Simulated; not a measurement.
A calculation on chalcopyrite ZnSnAs₂ returned lattice constant a 5.937 Å, lattice parameter c 11.926 Å, cohesive energy 2.74 eV/atom.

### Question
Which level of theory produced these numbers?
A. PBE
B. LDA
C. PBEsol
D. HSE06

### Answer
A, PBE

The others give: LDA 5.780 Å, 11.621 Å, 3.60 eV/atom; PBEsol 5.838 Å, 11.740 Å, 3.14 eV/atom; HSE06 5.885 Å, 11.789 Å, 2.72 eV/atom.

Unless a cell is named, each level is at its own relaxed cell (HSE06 25.52, LDA 24.26, PBE 26.26, PBEsol 25.01 Å³/atom).

The program's density-functional and Hartree–Fock values are scalar-relativistic unless marked +SOC, with PAW data made under PBE.
